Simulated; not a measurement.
Input file:

```yaml
crystal:
  periodic: [false, false, false]
  atoms:
    - {symbol: Al, position_ang: [0.002337, -0.001845, -2.796279]}
    - {symbol: Al, position_ang: [0.001504, -0.017987, -0.463032]}
    - {symbol: O, position_ang: [0.049468, 0.041323, 1.141855]}
    - {symbol: H, position_ang: [-0.053309, -0.021491, 2.117457]}
basis:
  gaussian: {orbitals: 6-31G}
magnetization: {spin_polarized: false, initial_magnetization: 3}
correlation: {method: fic_mrcisd_q, electrons: outside_noble_gas, active_space: {window: {electrons: 5, orbitals: 5}, states: [{multiplicity: 4, weights: [1, 1]}], root: 5}}
```

```sh
$ dft run in.yaml --threads 1 --pin off --events-out ev --progress --plain --max-ram 2393MiB
```

(1) One thing in this input was set wrong on purpose, beside settings that are merely unusual. What is the gravest fault, and what does the program do?

Answers

(1) Root beyond the states. How the run ends: refused.
```
Error: the active space averages no state 5, counted from zero
```

The run behind this (4 atoms in its input) lasted 0.03 s of wall time on one thread of Arm Neoverse V2. The host was shared, and the program was a development build.
